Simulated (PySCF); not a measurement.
Atoms are numbered as in `[CH3:1][CH2:2][NH:3][C:4]([CH3:5])=[O:6]`. Hydrogens are named by the atom that carries them.

Geometry: PBE0-D3(BJ)/def2-TZVP; GIAO shifts from PySCF, gas phase, non-relativistic, averaged over equivalent atoms.

At KT3/pcSseg-2 (342 basis functions, 76 s wall time on 1 thread of an Arm Neoverse V1, shared host):
```json
{"atoms": "C4", "δ (ppm)": "162.5"}
{"atoms": "C2", "δ (ppm)": "39.9"}
{"atoms": "C5", "δ (ppm)": "22.8"}
{"atoms": "C1", "δ (ppm)": "17.8"}
{"atoms": "N3", "δ (ppm)": "136.4"}
{"atoms": "O6", "δ (ppm)": "377.3"}
{"atoms": "H(N3)", "δ (ppm)": "5.29"}
{"atoms": "H(C2)", "δ (ppm)": "3.32"}
{"atoms": "H(C5)", "δ (ppm)": "1.76"}
{"atoms": "H(C1)", "δ (ppm)": "1.03"}
```

Shifts are taken against calculated references (same method and geometry level): 13C (σ = 183.24 ppm) and 1H (σ = 31.63 ppm) against TMS; 15N (σ = 261.05 ppm) vs NH3; H2O for 17O (σ = 325.30 ppm).

Question: Estimate the result of repeating the calculation with B97-2/pcSseg-2.

Answer: 
```csv
atoms,δ at B97-2/pcSseg-2,change
C4,173.0,+10.5
C2,38.8,-1.1
C5,24.2,+1.4
C1,17.6,-0.2
N3,135.8,-0.6
O6,396.7,+19.4
H(N3),5.19,-0.10
H(C2),3.23,-0.09
H(C5),1.76,+0.00
H(C1),1.03,+0.00
```

δ = σ(ref) − σ, references computed at the same level: TMS for 13C (σ = 185.38 ppm) and 1H (σ = 31.64 ppm); NH3 for 15N (σ = 261.75 ppm); H2O for 17O (σ = 327.66 ppm).

The largest change is at O6 (amide-type carbonyl oxygen). Cost: 342 basis functions, 49 s wall time on 1 thread of an Arm Neoverse V1, shared host. The order of the carbon signals is the same at both levels.

The C=O carbon of an acid or of an amide with N–H lies up to 10 ppm further downfield in solution, through hydrogen bonding that the calculation lacks. Unscaled 17O shifts of doubly bonded oxygen tend to come out too high, by tens of ppm or more. Experimental scales use liquid or dissolved standards, which lie at an offset from isolated NH3 (liquid NH3: subtract about 20 ppm) and H2O (liquid H2O: subtract about 36 ppm).
